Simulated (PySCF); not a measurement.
All values below come from CAM-B3LYP-D3(BJ)/def2-TZVP in PySCF 2.14.0. Isolated molecules, 0 K electronic values unless said otherwise. Excitations are Tamm–Dancoff values on a coarser integration grid. The basis has no diffuse functions, so Rydberg states are missing or too high.

Reference species (SMILES): `C#CCC` (neutral, multiplicity 1).

- S1–T1 gap (TDA): 1.16 eV
- dipole moment: 0.81 D

Changed species: `C1[C@H]2[C@@H]1C2`.

### Question
What does the change do to the S1–T1 gap (TDA) and dipole moment?

### Answer
the S1–T1 gap (TDA) drops by 0.37 eV, to 0.79 eV; the dipole moment drops by 0.10 D, to 0.71 D.
